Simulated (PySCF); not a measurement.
# C3H2N2 (malononitrile) at 6 levels

We compute a comparison of 6 runs (HF/STO-3G, HF/3-21G, B3LYP/6-31G*, B2PLYP/cc-pVDZ, wB97M-V/cc-pVDZ, SCS-MP2/cc-pVDZ) of C3H2N2 (malononitrile). 

The calculation is run with PySCF 2.14.0.

1 further run of the same task is left out (set aside as unsound or not needed).

## (1) The structure to begin with

C3H2N2 has 7 atoms, charge 0, and is taken as a singlet. As SMILES, `N#CCC#N`. The coordinates come from a GFN2-xTB relaxation.

Bond lengths: N1–C2 1.141 Å, C2–C3 1.447 Å, C3–C4 1.447 Å, C4–N5 1.141 Å, C3–H6 1.096 Å, C3–H7 1.096 Å. Angles: N1–C2–C3 179.6°, C2–C3–C4 110.0°, C3–C4–N5 179.8°, C2–C3–H6 109.3°, C2–C3–H7 109.4°, C4–C3–H6 109.3°, C4–C3–H7 109.4°, H6–C3–H7 109.4°.

## (2) A single-point energy at HF/STO-3G (run 1)

Input file input.py:

```python
# malononitrile
from pyscf import gto

system = gto.M(
    atom='''
N   -0.543100  -2.201470   0.601780
C   -0.382360  -1.080850   0.460540
C   -0.174340   0.341150   0.289800
C    0.632360   0.585650  -0.886820
N    1.271200   0.775510  -1.812860
H    0.339450   0.740330   1.171430
H   -1.143210   0.839670   0.176120
''',
    max_memory=1860,
    spin=0,
    basis='sto-3g',
    charge=0,
    verbose=3,
)

mf = system.RHF()
mf.conv_tol = 1e-10
mf.kernel()
if not mf.converged:
    mf = mf.newton().run(mf.mo_coeff, mf.mo_occ)

etot = mf.e_tot
print('Final energy', etot)
```

Started as:

```
OMP_NUM_THREADS=1 python input.py
```

The log of the run:

```text
converged SCF energy = -220.801349935856
Final energy -220.80134993585602
```

It took 0.72 s on 1 thread of Arm Neoverse V2, shared host; peak memory 0.12 GiB.

## (3) A single-point energy at HF/3-21G (run 2)

Input file input.py:

```python
from pyscf import gto, scf

mol = gto.M(
    atom='''
N     -1.026310    -4.160175     1.137199
C     -0.722556    -2.042510     0.870294
C     -0.329455     0.644680     0.547643
C      1.194987     1.106718    -1.675847
N      2.402220     1.465502    -3.425809
H      0.641468     1.399021     2.213682
H     -2.160354     1.586746     0.332819
''',
    unit='bohr',
    max_memory=1860,
    charge=0,
    basis='3-21g',
    verbose=3,
)

mf = scf.RHF(mol)
mf.conv_tol = 1e-10
mf.kernel()
if not mf.converged:
    mf = mf.newton().run(mf.mo_coeff, mf.mo_occ)

e_tot = mf.e_tot
print('Final energy', e_tot)
```

Started as:

```
OMP_NUM_THREADS=1 python input.py
```

The log of the run:

```text
converged SCF energy = -222.39258845332
Final energy -222.39258845332046
```

It took 0.67 s on 1 thread of Arm Neoverse V2, shared host; peak memory 0.11 GiB.

Run 3 isn't shown in full; the table further down has it.

## (4) The energy at B2PLYP/cc-pVDZ (run 4)

Input file calc.py:

```python
from pyscf import gto, dft, mp

molecule = gto.Mole()
molecule.atom = [
    ('N', (-0.543100, -2.201470, 0.601780)),
    ('C', (-0.382360, -1.080850, 0.460540)),
    ('C', (-0.174340, 0.341150, 0.289800)),
    ('C', (0.632360, 0.585650, -0.886820)),
    ('N', (1.271200, 0.775510, -1.812860)),
    ('H', (0.339450, 0.740330, 1.171430)),
    ('H', (-1.143210, 0.839670, 0.176120)),
]
molecule.max_memory = 1860
molecule.basis = 'cc-pvdz'
molecule.verbose = 3
molecule.spin = 0
molecule.charge = 0
molecule.build()

myscf = dft.RKS(molecule)
myscf.xc = '0.53*HF + 0.47*B88, 0.73*LYP'
myscf.conv_tol = 1e-10
myscf.grids.level = 5
myscf.kernel()
if not myscf.converged:
    myscf = myscf.newton().run(myscf.mo_coeff, myscf.mo_occ)

pt = mp.MP2(myscf, frozen=5).run()
e_final = myscf.e_tot + 0.27 * pt.e_corr
print('PT2 part  %.8f' % (0.27 * pt.e_corr))
print(f'total energy: {e_final:.8f} hartree')
```

Started as:

```
OMP_NUM_THREADS=1 python calc.py
```

The log of the run:

```text
converged SCF energy = -224.544812476164
E(RMP2) = -225.401878959141  E_corr = -0.857066482977625
E(SCS-RMP2) = -225.376847909552  E_corr = -0.832035433387841
PT2 part  -0.23140795
total energy: -224.77622043 hartree
```

Wall time 16 s (1 thread of Arm Neoverse V2, shared host); peak memory 0.4 GiB.

Run 5 isn't shown in full; the table further down has it.

## (5) A single-point energy at SCS-MP2/cc-pVDZ (run 6)

Input file run.py:

```python
# malononitrile
from pyscf import gto, mp

mol = gto.M(
    atom='''
N   -0.543100  -2.201470   0.601780
C   -0.382360  -1.080850   0.460540
C   -0.174340   0.341150   0.289800
C    0.632360   0.585650  -0.886820
N    1.271200   0.775510  -1.812860
H    0.339450   0.740330   1.171430
H   -1.143210   0.839670   0.176120
''',
    basis='cc-pvdz',
    charge=0,
    verbose=4,
    max_memory=1860,
)

calc0 = mol.RHF()
calc0.conv_tol = 1e-10
calc0.kernel()
if not calc0.converged:
    calc0 = calc0.newton().run(calc0.mo_coeff, calc0.mo_occ)

pt = mp.MP2(calc0, frozen=5).run()
e_final = calc0.e_tot + 1.2 * pt.e_corr_os + pt.e_corr_ss / 3
print('Final energy', e_final)
```

Started as:

```
OMP_NUM_THREADS=1 python run.py
```

The log of the run:

```text
PySCF version 2.14.0

[INPUT] num. atoms = 7
[INPUT] num. electrons = 34
[INPUT] charge = 0
[INPUT] spin (= nelec alpha-beta = 2S) = 0
[INPUT] symmetry False subgroup None
[INPUT] Mole.unit = angstrom
[INPUT] Symbol           X                Y                Z      unit          X                Y                Z       unit  Magmom
[INPUT]  1 N     -0.543100000000  -2.201470000000   0.601780000000 AA   -1.026310258251  -4.160175371446   1.137199387241 Bohr   0.0
[INPUT]  2 C     -0.382360000000  -1.080850000000   0.460540000000 AA   -0.722555680989  -2.042510481736   0.870294469407 Bohr   0.0
[INPUT]  3 C     -0.174340000000   0.341150000000   0.289800000000 AA   -0.329454852557   0.644680067395   0.547642630899 Bohr   0.0
[INPUT]  4 C      0.632360000000   0.585650000000  -0.886820000000 AA    1.194987212130   1.106718104852  -1.675846921787 Bohr   0.0
[INPUT]  5 N      1.271200000000   0.775510000000  -1.812860000000 AA    2.402219849547   1.465501506861  -3.425808902179 Bohr   0.0
[INPUT]  6 H      0.339450000000   0.740330000000   1.171430000000 AA    0.641467532984   1.399020941799   2.213681874099 Bohr   0.0
[INPUT]  7 H     -1.143210000000   0.839670000000   0.176120000000 AA   -2.160353802864   1.586746335014   0.332818565058 Bohr   0.0

nuclear repulsion = 126.721616021674
number of shells = 31
number of NR pGTOs = 144
number of NR cGTOs = 80
basis = cc-pvdz
ecp = {}

******** <class 'pyscf.scf.hf.RHF'> ********
method = RHF
initial guess = minao
damping factor = 0
level_shift factor = 0
DIIS = <class 'pyscf.scf.diis.CDIIS'>
diis_start_cycle = 1
diis_space = 8
diis_damp = 0
SCF conv_tol = 1e-10
SCF conv_tol_grad = None
SCF max_cycles = 50
direct_scf = True
direct_scf_tol = 1e-13
Set gradient conv threshold to 1e-05
Initial guess from minao.
init E= -224.611014077523
  HOMO = -0.357233282342003  LUMO = 0.0680017684908178  gap/eV = 11.57124
cycle= 1 E= -223.479217385129  delta_E= 1.13  |g|= 0.774  |ddm|= 2.78
  HOMO = -0.490336235953234  LUMO = 0.0615723320920392  gap/eV = 15.01820
cycle= 2 E= -223.52747642888  delta_E= -0.0483  |g|= 0.782  |ddm|= 1.07
  HOMO = -0.491037503720682  LUMO = 0.119041599034003  gap/eV = 16.60110
cycle= 3 E= -223.65825657304  delta_E= -0.131  |g|= 0.0693  |ddm|= 0.566
  HOMO = -0.47946130125424  LUMO = 0.134945225567243  gap/eV = 16.71885
cycle= 4 E= -223.660641794773  delta_E= -0.00239  |g|= 0.024  |ddm|= 0.124
  HOMO = -0.483252050860365  LUMO = 0.133645376225248  gap/eV = 16.78663
cycle= 5 E= -223.660866669635  delta_E= -0.000225  |g|= 0.00631  |ddm|= 0.0434
  HOMO = -0.482985965107039  LUMO = 0.133703848666313  gap/eV = 16.78098
cycle= 6 E= -223.66088490968  delta_E= -1.82e-05  |g|= 0.00206  |ddm|= 0.0128
  HOMO = -0.482838044711246  LUMO = 0.133775234343607  gap/eV = 16.77890
cycle= 7 E= -223.660886108246  delta_E= -1.2e-06  |g|= 0.000418  |ddm|= 0.00278
  HOMO = -0.482879882063145  LUMO = 0.133809126514786  gap/eV = 16.78096
cycle= 8 E= -223.660886161766  delta_E= -5.35e-08  |g|= 5.93e-05  |ddm|= 0.000557
  HOMO = -0.482864307426823  LUMO = 0.13381129008297  gap/eV = 16.78060
cycle= 9 E= -223.660886163515  delta_E= -1.75e-09  |g|= 1.68e-05  |ddm|= 0.000118
  HOMO = -0.482865263640142  LUMO = 0.133811000631408  gap/eV = 16.78062
cycle= 10 E= -223.660886163753  delta_E= -2.38e-10  |g|= 7.95e-06  |ddm|= 3.33e-05
  HOMO = -0.482865499699812  LUMO = 0.133810834824043  gap/eV = 16.78062
cycle= 11 E= -223.660886163823  delta_E= -6.98e-11  |g|= 4.52e-06  |ddm|= 1.6e-05
  HOMO = -0.482865638980072  LUMO = 0.133810793187817  gap/eV = 16.78062
Extra cycle  E= -223.660886163837  delta_E= -1.4e-11  |g|= 3.28e-06  |ddm|= 6.15e-06
converged SCF energy = -223.660886163837

******** <class 'pyscf.mp.mp2.RMP2'> ********
nocc = 12, nmo = 75
frozen orbitals 5
E(RMP2) = -224.344126054255  E_corr = -0.68323989041878
E(SCS-RMP2) = -224.324904948999  E_corr = -0.66401878516223
E_corr(same-spin) = -0.179848942315737
E_corr(oppo-spin) = -0.503390948103043
Final energy -224.32490494899884
```

Wall time 1.5 s (1 thread of Arm Neoverse V2, shared host); peak memory 0.18 GiB.

## (6) Overview of the runs

| run | level | integration grid | frozen core orbitals | energy (Eh) | dipole moment (D) of the reference | HOMO energy (eV) | LUMO energy (eV) | wall time |
| --- | --- | --- | --- | --- | --- | --- | --- | --- |
| 1 | HF/STO-3G | – | – | -220.801350 | 3.22 | -11.65 | 8.25 | 0.72 s |
| 2 | HF/3-21G | – | – | -222.392588 | 4.02 | -13.10 | 4.41 | 0.67 s |
| 3 | B3LYP/6-31G* (spherical functions) | 5 | – | -224.968322 | 3.85 | -9.59 | -0.29 | 14 s |
| 4 | B2PLYP/cc-pVDZ | 5 | 5 | -224.776220 | 3.90 | -11.09 | 1.39 | 16 s |
| 5 | wB97M-V/cc-pVDZ | 5 | – | -224.922935 | 3.77 | -12.20 | 2.12 | 73 s |
| 6 | SCS-MP2/cc-pVDZ | – | 5 | -224.324905 | 4.11 | -13.14 | 3.64 | 1.5 s |

## (7) What came out

| quantity | value |
| --- | --- |
| run 6: total energy | -224.32490 Eh |
| run 6: dipole moment (Hartree–Fock density) | 4.11 D |
| run 6: HOMO energy (Hartree–Fock orbitals) | -13.14 eV |
| run 6: LUMO energy (Hartree–Fock orbitals) | 3.64 eV |
| run 6: HOMO–LUMO gap (Hartree–Fock orbitals) | 16.78 eV |
| run 6: correlation energy (5 core orbitals frozen) | -664.0 mEh |

**Reading.** Over runs 1, 2, 3, 4, 5 the dipole moment (its size) runs from 3.22 D (HF/STO-3G) to 4.02 D (HF/3-21G). Over runs 1, 2, 3, 4, 5 the HOMO–LUMO gap runs from 9.29 eV (B3LYP/6-31G*) to 19.90 eV (HF/STO-3G). The two ends differ in method and basis. Totals of different functionals can't be ranked against each other. In run 1 the basis is minimal, so the values are rough. All runs together took 1.8 min, the longest 73 s.
